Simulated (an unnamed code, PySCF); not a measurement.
Complex: HCl (SMILES Cl) (first 2 atoms) with H2S (SMILES S); geometry from B3LYP-D3(BJ)/def2-TZVP.
(charge 0, multiplicity 1):
```xyz
5

Cl    -0.23467     0.31585    -0.70187
H     -0.51165     0.48620     0.55672
S     -0.90400     0.61447     2.90848
H      0.39000     0.37992     3.18275
H     -1.21855    -0.69004     2.97155
```

Interaction energies are E(AB) − E(A) − E(B) at the monomers' geometry in the complex; basis-set methods are counterpoise corrected.

Cores are frozen in the correlated methods. CBS: X⁻³ extrapolation of the correlation energy, Hartree–Fock from the larger set.

Run with the unnamed code (Gaussian basis) for Hartree–Fock, density functionals and correlated methods; PySCF for the dispersion terms.

The comparison value is -3.45 kcal/mol (MP2/CBS(aug-cc-pV(T+d)Z, aug-cc-pV(Q+d)Z) + ΔCCSD(T)/aug-cc-pV(T+d)Z). It is a level with limits of its own, not the exact answer.

Q: Order these levels by how close they come to the comparison value for the interaction energy, closest first: PBE/def2-TZVPPD, PBE-D3(BJ)/def2-TZVPPD, PBE0/def2-TZVPPD, r2SCAN/def2-TZVPPD, revPBE-D4/def2-TZVPPD. Give each level's value less the comparison value.

A: PBE0/def2-TZVPPD (-0.32 kcal/mol), r2SCAN/def2-TZVPPD (-0.58 kcal/mol), PBE/def2-TZVPPD (-0.73 kcal/mol), revPBE-D4/def2-TZVPPD (-0.91 kcal/mol), PBE-D3(BJ)/def2-TZVPPD (-1.55 kcal/mol)

The unnamed code is an electronic-structure program.
